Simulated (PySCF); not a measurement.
Species: [Cr(CO)4]+, C4CrO4 (charge +1 and sextet state).
Atom-mapped SMILES: `[O+:1]#[C-:2]->[Cr+:3](<-[C-:4]#[O+:5])(<-[C-:6]#[O+:7])<-[C-:8]#[O+:9]`

Computed by this run: PySCF 2.14.0, PBE0-D3(BJ)/def2-SVP geometry optimisation, gas phase; unrestricted, density fitting, grid level 1; the optimiser is geomeTRIC in internal coordinates, started from a GFN2-xTB structure with every atom displaced at random (about 0.03 Å).

The end geometry, which sets the zero of energy:
```
atom  x, y, z in Å
O1      1.7667    2.6040   -0.9893
C2      1.1640    1.7170   -0.6576
Cr3     0.0152    0.0071   -0.0035
C4     -1.4304    0.6440    1.4677
O5     -2.1829    0.9805    2.2296
C6      1.3591   -1.4707    0.8216
O7      2.0619   -2.2432    1.2330
C8     -1.0287   -0.9047   -1.6600
O9     -1.5650   -1.3916   -2.5174
```

Task: These geometries come from the run, each turned onto the end geometry. Order them by energy, lowest first.
A.
```
atom  x, y, z in Å
O1      1.6891    2.4333   -0.9585
C2      1.0318    1.5879   -0.6382
Cr3    -0.0563   -0.0147   -0.0347
C4     -1.2342    0.5859    1.3740
O5     -2.0866    0.8934    2.1302
C6      1.2496   -1.3496    0.7902
O7      1.9953   -2.1240    1.2540
C8     -0.9158   -0.8098   -1.5925
O9     -1.5129   -1.2597   -2.4007
```
B.
```
atom  x, y, z in Å
O1      1.7444    2.5057   -0.9787
C2      1.0955    1.6498   -0.6536
Cr3    -0.0419   -0.0137   -0.0198
C4     -1.3188    0.6126    1.4554
O5     -2.1150    0.9177    2.1933
C6      1.3033   -1.3979    0.8208
O7      2.0162   -2.1458    1.2652
C8     -0.9688   -0.8623   -1.6608
O9     -1.5550   -1.3234   -2.4978
```
C.
```
atom  x, y, z in Å
O1      1.7781    2.5695   -1.0002
C2      1.1474    1.7011   -0.6713
Cr3    -0.0248   -0.0073   -0.0151
C4     -1.4056    0.6367    1.4995
O5     -2.1650    0.9606    2.2602
C6      1.3530   -1.4503    0.8357
O7      2.0610   -2.2033    1.2723
C8     -1.0162   -0.8972   -1.6992
O9     -1.5680   -1.3672   -2.5582
```
D.
```
atom  x, y, z in Å
O1      1.7664    2.5442   -0.9924
C2      1.1266    1.6815   -0.6652
Cr3    -0.0335   -0.0108   -0.0169
C4     -1.3701    0.6274    1.4859
O5     -2.1433    0.9409    2.2327
C6      1.3343   -1.4298    0.8322
O7      2.0422   -2.1779    1.2721
C8     -0.9968   -0.8836   -1.6871
O9     -1.5660   -1.3494   -2.5374
```

Result: C (0.005 eV), D (0.027 eV), B (0.113 eV), A (0.900 eV).

In the order of the answer:

```csv
step,E above end (eV),largest force (eV/Å),rms force component (eV/Å),rms distance from end (Å),rms bond change (Å),bond most changed (Å)
3,0.005,0.23,0.070,0.041,0.008,Cr3–C8 -0.013
2,0.027,0.45,0.164,0.057,0.024,Cr3–C4 -0.049
1,0.113,1.32,0.342,0.093,0.057,Cr3–C4 -0.110
0,0.900,7.97,2.607,0.170,0.129,Cr3–C4 -0.227
```

The cost below is that of the whole optimisation. The run took 3.4 min wall on an AMD EPYC 9R45 with one thread (shared host), and the process peaked at 0.67 GiB of memory.
